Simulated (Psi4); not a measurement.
# Si2H3F (SMILES F[Si][SiH3]) at U-wB97X-D/aug-cc-pVDZ (sweep point 4), part 2 of 2

Psi4 1.11. Earlier steps stand in the parts before.

### 3 The distorted shape, same level

Contents of fh3si2.inp:

```
memory 1.6 GB

molecule {
  0 3
  F      1.63576772    -3.93977283     3.20734333
  Si     3.29334099    -1.85251364     1.53833722
  Si     0.72406935     1.36094674     0.31912372
  H     -2.45076691     0.34007511    -2.18471237
  H      2.51583207     2.94200500    -1.07228163
  H     -0.42690614     2.85071233     2.36520578
  units au
  symmetry c1
}

set reference uks
set puream true
set scf_type pk
set dft_radial_points 99
set dft_spherical_points 590
set maxiter 150

e, wfn = energy("wb97x-d/aug-cc-pVDZ", return_wfn=True)
print_variables()
```

Started as:

```sh
$ psi4 fh3si2.inp fh3si2.out -n 1
```

fh3si2.out:

```text
Psi4 1.11 release

   => Loading Basis Set <=

    Name: AUG-CC-PVDZ
    Role: ORBITAL
    Keyword: BASIS

   => WB97X-D: Empirical Dispersion <=

    Chai and Head-Gordon Dispersion Correction

        s6 =       1.000000

         ---------------------------------------------------------
                                   SCF
                              UKS Reference
                        1 Threads,   1525 MiB Core
         ---------------------------------------------------------

  ==> Geometry <==

    Molecular point group: c1
    Full point group: C1

    Geometry (in Bohr), charge = 0, multiplicity = 3:

       Center              X                  Y                   Z               Mass
    ------------   -----------------  -----------------  -----------------  -----------------
         F           -0.199509663501    -2.882762648767     1.770977405322    18.998403162730
         SI           1.458063606499    -0.795503458767     0.101971295322    27.976926534650
         SI          -1.111208033501     2.417956921233    -1.117242204678    27.976926534650
         H           -4.286044293501     1.397085291233    -3.621078294678     1.007825032230
         H            0.680554686499     3.999015181233    -2.508647554678     1.007825032230
         H           -2.262183523501     3.907722511233     0.928839855322     1.007825032230

  Running in c1 symmetry.

  Rotational constants: A =      0.59599  B =      0.11547  C =      0.10183 [cm^-1]
  Rotational constants: A =  17867.28449  B =   3461.79265  C =   3052.65444 [MHz]
  Nuclear repulsion =  130.697967912486575

  Charge       = 0
  Multiplicity = 3
  Electrons    = 40
  Nalpha       = 21
  Nbeta        = 19

  ==> Algorithm <==

  SCF Algorithm Type is PK.
  DIIS enabled.
  MOM disabled.
  Fractional occupation disabled.
  Guess Type is SAD.
  Energy threshold   = 1.00e-06
  Density threshold  = 1.00e-06
  Integral threshold = 1.00e-12

  ==> Primary Basis <==

  Basis Set: AUG-CC-PVDZ
    Blend: AUG-CC-PVDZ
    Number of shells: 46
    Number of basis functions: 104
    Number of Cartesian functions: 110
    Spherical Harmonics?: true
    Max angular momentum: 2

  ==> DFT Potential <==

   => LibXC <=

    Version 7.1.2

   => Composite Functional: WB97X-D <=

    wB97X-D Hyb-GGA Exchange-Correlation Functional

    Deriv               =              1
    GGA                 =           TRUE
    Meta                =          FALSE

    Exchange Hybrid     =           TRUE
    MP2 Hybrid          =          FALSE

   => Exchange-Correlation Functionals <=

    1.0000   wB97X-D range-separated functional

   => Exact (HF) Exchange <=

    0.7780            HF,LR [omega = 0.2000]
    0.2220               HF

   => LibXC Density Thresholds  <==

    XC_HYB_GGA_XC_WB97X_D:  1.00E-14

   => Molecular Quadrature <=

    Radial Scheme          =       TREUTLER
    Pruning Scheme         =           NONE
    Nuclear Scheme         =       TREUTLER

    Blocking Scheme        =         OCTREE
    BS radius alpha        =              1
    Pruning alpha          =              1
    Radial Points          =             99
    Spherical Points       =            590
    Total Points           =         339722
    Total Blocks           =           2493
    Max Points             =            256
    Max Functions          =            104
    Weights Tolerance      =       1.00E-15

  ==> Integral Setup <==

  Using in-core PK algorithm.
   Calculation information:
      Number of atoms:                   6
      Number of AO shells:              46
      Number of primitives:            152
      Number of atomic orbitals:       110
      Number of basis functions:       104

      Integral cutoff                 1.00e-12
      Number of threads:                 1

  Performing in-core PK
  Using 44725590 doubles for integral storage.
  We computed 570420 shell quartets total.
  Whereas there are 584821 unique shell quartets.

  Computing range-separated integrals for PK
  We computed 570420 wK shell quartets total.
  Whereas there are 584821 wK unique shell quartets.

  ==> DiskJK: Disk-Based J/K Matrices <==

    J tasked:                  Yes
    K tasked:                  Yes
    wK tasked:                 Yes
    Omega:               2.000E-01
    Memory [MiB]:              892
    Schwarz Cutoff:          1E-12

  Cached 25.0% of DFT collocation blocks in 0.227 [GiB].

  Minimum eigenvalue in the overlap matrix is 5.1280970403E-04.
  Reciprocal condition number of the overlap matrix is 6.6974107072E-05.
    Using symmetric orthogonalization.

  ==> Pre-Iterations <==

  SCF Guess: Superposition of Atomic Densities via on-the-fly atomic UHF (no occupation information).

   -------------------------
    Irrep   Nso     Nmo
   -------------------------
     A        104     104
   -------------------------
    Total     104     104
   -------------------------

  ==> Iterations <==

                        Total Energy        Delta E     RMS |[F,P]|

   @UKS iter SAD:  -679.71072101779930   -6.79711e+02   0.00000e+00
   @UKS iter   1:  -680.40263001823496   -6.91909e-01   3.82610e-03 DIIS/ADIIS
   @UKS iter   2:  -680.39817023588057    4.45978e-03   4.88147e-03 DIIS/ADIIS
   @UKS iter   3:  -680.48292922765495   -8.47590e-02   5.15244e-04 DIIS/ADIIS
   @UKS iter   4:  -680.48520674300698   -2.27752e-03   1.50955e-04 DIIS/ADIIS
   @UKS iter   5:  -680.48577452315067   -5.67780e-04   4.74164e-05 DIIS
   @UKS iter   6:  -680.48585456629803   -8.00431e-05   1.93071e-05 DIIS
   @UKS iter   7:  -680.48587165003141   -1.70837e-05   9.33394e-06 DIIS
   @UKS iter   8:  -680.48587628328630   -4.63325e-06   5.35493e-06 DIIS
   @UKS iter   9:  -680.48587850146339   -2.21818e-06   3.02246e-06 DIIS
   @UKS iter  10:  -680.48587939307458   -8.91611e-07   1.60424e-06 DIIS
   @UKS iter  11:  -680.48587968922936   -2.96155e-07   7.94839e-07 DIIS
  Energy and wave function converged.

  ==> Post-Iterations <==

   Electrons on quadrature grid:
      Nalpha   =   21.0000013163 ; deviation = 1.316e-06
      Nbeta    =   19.0000011383 ; deviation = 1.138e-06
      Ntotal   =   40.0000024545 ; deviation = 2.455e-06

   @Spin Contamination Metric:   3.064853555E-02
   @S^2 Expected:                2.000000000E+00
   @S^2 Observed:                2.030648536E+00
   @S   Expected:                1.000000000E+00
   @S   Observed:                1.000000000E+00

    Orbital Energies [Eh]
    ---------------------

    Alpha Occupied:

       1A    -66.362187     2A    -66.341740     3A    -24.838189
       4A     -5.467134     5A     -5.448796     6A     -3.812915
       7A     -3.812292     8A     -3.810790     9A     -3.795248
      10A     -3.792368    11A     -3.791594    12A     -1.295422
      13A     -0.688202    14A     -0.618603    15A     -0.539482
      16A     -0.537720    17A     -0.499069    18A     -0.457386
      19A     -0.396673    20A     -0.348539    21A     -0.274655

    Alpha Virtual:

      22A     -0.008673    23A      0.031209    24A      0.040060
      25A      0.046204    26A      0.066521    27A      0.067616
      28A      0.070001    29A      0.074970    30A      0.084137
      31A      0.095633    32A      0.101481    33A      0.112823
      34A      0.138430    35A      0.143309    36A      0.147924
      37A      0.164921    38A      0.193470    39A      0.207644
      40A      0.221154    41A      0.243429    42A      0.252021
      43A      0.285647    44A      0.301307    45A      0.306968
      46A      0.309499    47A      0.321825    48A      0.337824
      49A      0.345337    50A      0.351670    51A      0.369392
      52A      0.378972    53A      0.386466    54A      0.414614
      55A      0.441831    56A      0.445759    57A      0.468411
      58A      0.488936    59A      0.498915    60A      0.518653
      61A      0.539681    62A      0.548375    63A      0.554555
      64A      0.579834    65A      0.584407    66A      0.602172
      67A      0.621308    68A      0.644296    69A      0.662847
      70A      0.667373    71A      0.706746    72A      0.725907
      73A      0.747748    74A      0.775717    75A      0.812416
      76A      0.874997    77A      0.893232    78A      1.030298
      79A      1.097810    80A      1.139465    81A      1.222283
      82A      1.254679    83A      1.284051    84A      1.386302
      85A      1.412595    86A      1.455943    87A      1.529438
      88A      1.589645    89A      1.666635    90A      1.720797
      91A      1.731517    92A      1.745546    93A      1.808291
      94A      1.843130    95A      1.908232    96A      1.988376
      97A      2.011323    98A      2.131787    99A      2.656297
     100A      4.511736   101A      4.525438   102A      4.598643
     103A      4.633388   104A      4.716923

    Beta Occupied:

       1A    -66.357019     2A    -66.341103     3A    -24.834431
       4A     -5.461382     5A     -5.448057     6A     -3.807715
       7A     -3.804088     8A     -3.801177     9A     -3.793795
      10A     -3.791607    11A     -3.791053    12A     -1.286205
      13A     -0.663611    14A     -0.604915    15A     -0.524501
      16A     -0.522159    17A     -0.468969    18A     -0.442085
      19A     -0.365612

    Beta Virtual:

      20A     -0.105548    21A     -0.041645    22A      0.016451
      23A      0.041347    24A      0.053461    25A      0.060757
      26A      0.071832    27A      0.078863    28A      0.082905
      29A      0.086862    30A      0.106614    31A      0.112071
      32A      0.115159    33A      0.131245    34A      0.147056
      35A      0.150071    36A      0.157898    37A      0.170410
      38A      0.202526    39A      0.214305    40A      0.231490
      41A      0.248037    42A      0.257647    43A      0.289169
      44A      0.303047    45A      0.310511    46A      0.311088
      47A      0.326698    48A      0.339436    49A      0.347482
      50A      0.354180    51A      0.370505    52A      0.379996
      53A      0.388603    54A      0.423323    55A      0.448474
      56A      0.451234    57A      0.476149    58A      0.495151
      59A      0.501961    60A      0.521269    61A      0.540629
      62A      0.556035    63A      0.574186    64A      0.590403
      65A      0.606449    66A      0.624396    67A      0.638797
      68A      0.648013    69A      0.671380    70A      0.679335
      71A      0.721170    72A      0.742241    73A      0.765963
      74A      0.783735    75A      0.826479    76A      0.878129
      77A      0.906286    78A      1.049381    79A      1.101958
      80A      1.143002    81A      1.224690    82A      1.257235
      83A      1.287282    84A      1.392140    85A      1.417791
      86A      1.457799    87A      1.539792    88A      1.596581
      89A      1.672571    90A      1.745022    91A      1.757496
      92A      1.764209    93A      1.821291    94A      1.847943
      95A      1.911498    96A      1.993365    97A      2.015352
      98A      2.133997    99A      2.665827   100A      4.520286
     101A      4.534181   102A      4.605373   103A      4.639693
     104A      4.722373

    Final Occupation by Irrep:
              A
    DOCC [    19 ]
    SOCC [     2 ]
    NA   [    21 ]
    NB   [    19 ]

  @UKS Final Energy:  -680.48587968922936

   => Energetics <=

    Nuclear Repulsion Energy =            130.6979679124865754
    One-Electron Energy =               -1203.0037078880334320
    Two-Electron Energy =                 430.1795093011375570
    DFT Exchange-Correlation Energy =     -38.3583633941101354
    Empirical Dispersion Energy =          -0.0012856207099249
    VV10 Nonlocal Energy =                  0.0000000000000000
    Total Energy =                       -680.4858796892293640

  UHF NO Occupations:
  HONO-2 :   19  A 1.9861346
  HONO-1 :   20  A 1.0000000
  HONO-0 :   21  A 1.0000000
  LUNO+0 :   22  A 0.0138654
  LUNO+1 :   23  A 0.0011240
  LUNO+2 :   24  A 0.0001621
  LUNO+3 :   25  A 0.0001077

Computation Completed

Properties will be evaluated at   0.000000,   0.000000,   0.000000 [a0]

Properties computed using the SCF density matrix

 Multipole Moments:

 ------------------------------------------------------------------------------------
     Multipole            Electronic (a.u.)      Nuclear  (a.u.)        Total (a.u.)
 ------------------------------------------------------------------------------------

 L = 1.  Multiply by 2.5417464519 to convert [e a0] to [Debye]
 Dipole X            :          3.3493790           -2.8072821            0.5420969
 Dipole Y            :         -5.6055162            6.0733076            0.4677914
 Dipole Z            :          3.4520640           -3.4758821           -0.0238181
 Magnitude           :                                                    0.7164253

 ------------------------------------------------------------------------------------

	total time  =         36 seconds =       0.60 minutes

  Variable Map:
  ----------------------------------------------------------------------------
  "CURRENT ENERGY"                       =>    -680.485879689229
  "CURRENT REFERENCE ENERGY"             =>    -680.485879689229
  "DD SOLVATION ENERGY"                  =>       0.000000000000
  "DFT FUNCTIONAL TOTAL ENERGY"          =>    -680.484594068519
  "DFT TOTAL ENERGY"                     =>    -680.485879689229
  "DFT VV10 ENERGY"                      =>       0.000000000000
  "DFT XC ENERGY"                        =>     -38.358363394110
  "DISPERSION CORRECTION ENERGY"         =>      -0.001285620710
  "GRID ELECTRONS ALPHA"                 =>      21.000001316251
  "GRID ELECTRONS BETA"                  =>      19.000001138298
  "GRID ELECTRONS TOTAL"                 =>      40.000002454549
  "NUCLEAR REPULSION ENERGY"             =>     130.697967912487
  "ONE-ELECTRON ENERGY"                  =>   -1203.003707888033
  "PCM POLARIZATION ENERGY"              =>       0.000000000000
  "PE ENERGY"                            =>       0.000000000000
  "SCF ITERATION ENERGY"                 =>    -680.485879689229
  "SCF ITERATIONS"                       =>      11.000000000000
  "SCF TOTAL ENERGY"                     =>    -680.485879689229
  "TWO-ELECTRON ENERGY"                  =>     430.179509301138
  "WB97X-D DISPERSION CORRECTION ENERGY" =>      -0.001285620710
  "XC GRID RADIAL POINTS"                =>      99.000000000000
  "XC GRID SPHERICAL POINTS"             =>     590.000000000000
  "XC GRID TOTAL POINTS"                 =>  339722.000000000000

  Array Variable Map:
  ----------------------------------------------------------------------------
  "CURRENT DIPOLE"                       =>       0.542096885968 ... -0.023818118793 1 by 3
  "SCF DIPOLE"                           =>       0.542096885968 ... -0.023818118793 1 by 3
  "SCF TOTAL ENERGIES"                   =>    -679.710721017799 ... -680.485879689229 1 by 12

    Psi4 run time: 0:00:35.83
```

Run time: 37 s. Hardware: 1 thread of AMD EPYC 9B14 (Zen 4), shared host; peak memory 0.89 GiB.

### 4 Results

This closing draws on all 2 parts.

At U-wB97X-D/aug-cc-pVDZ (sweep point 4):

```
                                                          quantity          value
                                         first shape: total energy  -680.55097 Eh
                                        first shape: dipole moment         1.53 D
                   first shape: HOMO energy (highest over α and β)       -7.26 eV
                    first shape: LUMO energy (lowest over α and β)       -2.53 eV
                                    first shape: dispersion energy   -4.05 kJ/mol
                                                 first shape: ⟨S²⟩          2.004
                                     distorted shape: total energy  -680.48588 Eh
                                    distorted shape: dipole moment         1.82 D
               distorted shape: HOMO energy (highest over α and β)       -7.47 eV
                distorted shape: LUMO energy (lowest over α and β)       -2.87 eV
                                distorted shape: dispersion energy   -3.38 kJ/mol
                                             distorted shape: ⟨S²⟩          2.031
energy change with the Si3–H4 bond stretched from 1.471 to 2.207 Å       1.771 eV
```

With the Si3–H4 bond stretched from 1.471 to 2.207 Å the energy rises by 1.77 eV (41 kcal/mol). The first shape isn't relaxed at this level, so the change isn't measured from a minimum.
